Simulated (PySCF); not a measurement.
## Dipole moment and polarisability of `CCCCS`

Species: C4H10S.
Cartesian coordinates in Å at the GFN2-xTB level; atoms count from 1:
```
atom  x, y, z in Å
C1    -2.072    0.578    0.449
C2    -0.923   -0.034   -0.344
C3     0.371   -0.051    0.468
C4     1.519   -0.647   -0.329
S5     3.076   -0.698    0.627
H6    -2.258    0.005    1.355
H7    -2.982    0.588   -0.145
H8    -1.836    1.601    0.733
H9    -0.767    0.540   -1.260
H10   -1.182   -1.056   -0.633
H11    0.625    0.971    0.763
H12    0.226   -0.634    1.380
H13    1.707   -0.086   -1.245
H14    1.318   -1.687   -0.587
H15    3.175    0.618    0.803
```

Level: PBE0/def2-SVPD (PySCF), static field, nuclei fixed, core orbitals frozen in the response. The polarisability tensor in these axes (au):

```
x   88.35 -4.31  3.01
y   -4.31 63.31  1.21
z    3.01  1.21 66.16
```

**Question.** Give the principal values, the mean and the anisotropy Δα = √{½[(α1 − α2)² + (α2 − α3)² + (α1 − α3)²]}.

**Answer.** Principal values 61.87, 66.54 and 89.40 au; mean 72.61 au = 10.76 Å³ = 11.97 × 10⁻⁴⁰ C²·m²/J; Δα = 25.52 au (35 % of the mean).

**Question.** What is the dipole moment, and where does it point?

**Answer.** (-1.61, 0.81, -0.70) D, 1.93 D in size, pointing from the negative to the positive side. Measured along this direction, the outermost atoms are S5 at the negative end and H7 at the positive end.

**Question.** Estimate the molar refractivity from the static electronic polarisability.

**Answer.** Lorentz–Lorenz: R = (4π/3)N_A α = 2.5225 cm³/(mol·Å³) × 10.76 Å³ = 27.1 cm³/mol, in the limit of long wavelengths.

**Question.** Refractivity n − 1 of an ideal gas of it at 350 K and 1 atm, from the electronic α?

**Answer.** N = p/kT = 2.0968 × 10¹⁹ cm⁻³, so n − 1 = 2π × N × 10.76 × 10⁻²⁴ cm³ = 1418 × 10⁻⁶ at long wavelengths.

**Question.** Find the Langevin capture rate constant for NO+ (29.998 u) meeting this molecule (90.050 u), k = 2.342 × 10⁻⁹ cm³/s × √(α in Å³ / reduced mass in u).

**Answer.** The reduced mass is 22.50 u, so k = 1.62 × 10⁻⁹ cm³/s. The formula leaves out the permanent dipole, which adds to the capture rate.

**Question.** Traceless (Buckingham) quadrupole moment about the centre of nuclear charge: eigenvalues?

**Answer.** -6.94, 0.35, 6.59 D·Å. The values depend on the origin, since the dipole doesn't vanish. The electronic extent ⟨r²⟩ about the same centre is 929 bohr², a root-mean-square distance of 2.28 Å for the 50 electrons.

**Question.** Along which axes do the principal values lie, and how far do the nuclei extend along each?

**Answer.** Largest value along (0.98, -0.16, 0.12), where the nuclei span 6.23 Å; middle along (-0.05, 0.40, 0.91), 2.68 Å; least along (0.19, 0.90, -0.39), 1.92 Å. The response follows the extents in order.

Geometry: GFN2-xTB, one conformer, isolated molecule.

Time and hardware: the TDDFT PBE0/def2-SVPD run behind this (15 atoms in its input) took 24 s (wall time) on one thread (processor not recorded).
